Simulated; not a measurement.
The multiplicity was assumed; other spin states weren't computed. The geometry has S6 symmetry (within 0.05 Å) and had no frequency check at the DFT level, so a distortion to lower symmetry isn't ruled out.

B3LYP has the VWN-RPA correlation part, as in Gaussian. 

CoH12O6 (charge +2), start 2 (charge 2, multiplicity 4)

These are B3LYP-D3(BJ)/def2-TZVP // r2SCAN-D4/def2-SVP values and carry that method's errors.

| Property | Result |
|---|---|
| highest occupied spin orbital | -15.75 eV |
| charge on the central atom (Mulliken) | 0.97 e |
| total energy | -1841.1817 Ha |
| cost | about 3 core-minutes (a rough figure) |

Bond lengths (Å): Co1–O2 2.086, Co1–O5 2.086, Co1–O8 2.086, Co1–O11 2.086, Co1–O14 2.086, Co1–O17 2.086, O2–H3 0.971, O2–H4 0.971, O5–H6 0.971, O5–H7 0.971, O8–H9 0.971, O8–H10 0.971, O11–H12 0.971, O11–H13 0.971, O14–H15 0.971, O14–H16 0.971, O17–H18 0.971, O17–H19 0.971. Bond angles (°): O2–Co1–O5 93.1, O2–Co1–O8 93.1, O2–Co1–O11 180.0, O2–Co1–O14 86.9, O2–Co1–O17 86.9, O5–Co1–O8 93.1, O5–Co1–O11 86.9, O5–Co1–O14 180.0, O5–Co1–O17 86.9, O8–Co1–O11 86.9, O8–Co1–O14 86.9, O8–Co1–O17 180.0, O11–Co1–O14 93.1, O11–Co1–O17 93.1, O14–Co1–O17 93.1, Co1–O2–H3 128.0, Co1–O2–H4 125.0, H3–O2–H4 106.4, Co1–O5–H6 128.0, Co1–O5–H7 125.0, H6–O5–H7 106.4, Co1–O8–H9 128.0, Co1–O8–H10 125.0, H9–O8–H10 106.4, Co1–O11–H12 125.0, Co1–O11–H13 128.0, H12–O11–H13 106.4, Co1–O14–H15 125.0, Co1–O14–H16 128.0, H15–O14–H16 106.4, Co1–O17–H18 125.0, Co1–O17–H19 128.0, H18–O17–H19 106.4.
Charge +2, spin multiplicity 4.
